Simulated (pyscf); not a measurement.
Four-centre exchange: formaldehyde (H₂C=O) + water (H₂O) → formaldehyde (H₂C=O) + water (H₂O)

Gas phase, singlet surface, charge 0. Bonds broken: C1–H6, H3–O5. Bonds formed: C1–H3, O5–H6. Optimised with ωB97X-D3(BJ)/def2-SVP in PySCF. Correlated levels are frozen-core, on RHF or UHF. ΔMP2 is the change of the MP2 total energy from the triple- to the quadruple-zeta basis.

Transition state (Å):

```xyz
7

C      0.2060     0.6182    -0.1271
O      1.3265     0.1632    -0.2879
H     -1.0044    -0.4113    -0.6163
H      0.1042     1.7478    -0.0590
O     -1.5212    -1.2178    -0.0048
H     -0.8616    -0.4686     0.5388
H     -0.9308    -1.9848    -0.1159
```

One imaginary mode, 2547i cm⁻¹; descent along it reached the two sides named, in the forms told below.

```csv
bond,change,reactant side (Å),saddle,product side
C1–H6,breaks,1.113,1.663,3.5
H3–O5,breaks,0.964,1.136,2.489
C1–H3,forms,3.5,1.663,1.113
O5–H6,forms,2.489,1.137,0.964
```

Electronic energies relative to the separated reactants (eV):

```tsv
level	barrier	reaction energy	reverse barrier
ωB97X-D3(BJ)/def2-TZVP	3.39	0.00	3.39
PBE/def2-TZVP	2.91	0.00	2.91
r²SCAN/def2-TZVP	3.14	0.00	3.14
B3LYP-D3(BJ)/def2-TZVP	3.28	0.00	3.28
PBE0-D3(BJ)/def2-TZVP	3.19	0.00	3.19
M06-2X/def2-TZVP	3.33	0.00	3.33
ωB97M-D3(BJ)/def2-TZVP	3.30	0.00	3.30
HF/def2-TZVP	4.38	0.00	4.38
MP2/def2-QZVPP	3.43	0.00	3.43
CCSD/def2-TZVPP	3.64	0.00	3.64
CCSD(T)/def2-TZVPP	3.47	0.00	3.47
CCSD(T)/def2-TZVPP + ΔMP2(QZVPP)	3.48	0.00	3.48
```

With CCSD(T)/def2-TZVPP + ΔMP2(QZVPP) energies and thermal terms (ideal gas, 1 atm, RRHO with modes under 100 cm⁻¹ raised to 100, one conformer, R ln 2 for rigid chiral ones), in eV:

```
T (K)   ΔH‡   ΔG‡    ΔH    ΔG
-----  ----  ----  ----  ----
298    3.33  3.72  0.00  0.00
600    3.34  4.11  0.00  0.00
900    3.38  4.48  0.00  0.00
1200   3.43  4.84  0.00  0.00
```

On the reactant side the descent ends in a complex, 0.23 eV under the separated species and 3.62 eV under the saddle at ωB97X-D3(BJ)/def2-TZVP. On the product side the descent ends in a complex, 0.24 eV under the separated species and 3.62 eV under the saddle at ωB97X-D3(BJ)/def2-TZVP. The same reactants have a lower exit, to HO–CH₂–OH (barrier +1.43 eV at ωB97M-D3(BJ), against +3.30 eV here). One saddle was located; it need not be the lowest between these sides. The CCSD(T) − MP2 part came from the unnamed code, without density fitting, on the same reference.
